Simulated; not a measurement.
The structure below was handed to an optimiser as a first guess. C2H (intended: SMILES [C]#C), every atom displaced at random, sigma 0.10 A.

```xyz
3

C      1.1606     0.0595    -0.0242
C      0.0198     0.0364     0.1374
H     -1.1804    -0.0959    -0.1132
```
Charge 0, spin multiplicity 2.

Question: Does this structure survive relaxation with Hartree-Fock/def2-TZVP, unrestricted, and what comes out?

Answer: After 6 energy evaluations the energy has fallen by 0.72 eV and the intended bonds are there. The end point (C∞v): minimum.

Final geometry:
Bond lengths (Å): C1–C2 1.204, C2–H3 1.056; angles (°): C1–C2–H3 180.0.

<S²> is 1.12 against 0.75 for a pure state, so the energy is that of a mixture of spin states. Bonds are judged by distance (1.2 times the sum of covalent radii, 1.32 for bridging hydrogen, 1.5 where pieces are held stiffly; atoms across a flat four-ring of two O, N, S or halogen bridges, and doubly bridged s-block atoms, are not joined).
